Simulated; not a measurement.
Ideal-gas functions of C$_{3}$H$_{4}$OS (`C=CSC=O`) at 298.15 K and 1 bar, from a frequency run at PBE0-D4/def2-TZVP.

Molar mass 88.13 g/mol, point group Cs (symmetry number 1), electronic degeneracy 1, moments of inertia 53.765, 185.29, 239.055 u Å². Harmonic wavenumbers (cm⁻¹, unscaled): 87, 180, 246, 364, 560, 608, 713, 786, 937, 941, 1019, 1047, 1274, 1374, 1425, 1675, 1785, 2978, 3164, 3196, 3255.

Use S(trans) = R[1.5 ln M + 2.5 ln T − 1.1517]; rotational temperatures θ = 24.2544 K / I; S(rot) = R[ln(√π/σ · √(T³/θAθBθC)) + 1.5]; for each mode x = 1.438777 ν̃/T, S = R[x/(eˣ − 1) − ln(1 − e⁻ˣ)] and H = RT x/(eˣ − 1); 1 cm⁻¹ = 0.0119627 kJ/mol; R = 8.31446 J/(mol·K).

Problem. By hand: the entropy, in J/(mol·K).

Solution. Translation 164.7. Rotation: θ = 0.4511, 0.1309, 0.1015 K, giving 109.6. Vibration, mode by mode: 15.59, 9.74, 7.36, 4.62, 2.19, 1.82, 1.22, 0.92, 0.50, 0.50, 0.36, 0.32, 0.13, 0.08, 0.07, 0.02, 0.01, 0.00, 0.00, 0.00, 0.00, in all 45.5. Electronic 0.0. Sum 319.8 J/(mol·K).

Problem. By hand: H − E and G − E in kJ/mol, counted from the electronic energy.

Solution. Zero-point energy ½ × 27614 × 0.0119627 = 165.2; thermal vibration 7.6; translation, rotation and pV give 4 RT = 9.9. H − E = 182.7 kJ/mol, and G − E = 182.7 − 298.15 × 319.8/1000 = 87.4 kJ/mol.

Vibration gives 14 % of the entropy, 15.6 J/(mol·K) of it from the mode under 150 cm⁻¹: soft modes count most, and the harmonic formula is weakest for them. The sum counts one conformer and one mirror image; others add a mixing term.

Wall-clock times of runs on this molecule (9 atoms): PBE0-D4/def2-TZVP relaxation, 41 s; PBE0-D4/def2-TZVP vibrational analysis, 3.2 min. They ran on 2 threads of Arm Neoverse V1. The hosts were shared with other jobs. The program was a development build.
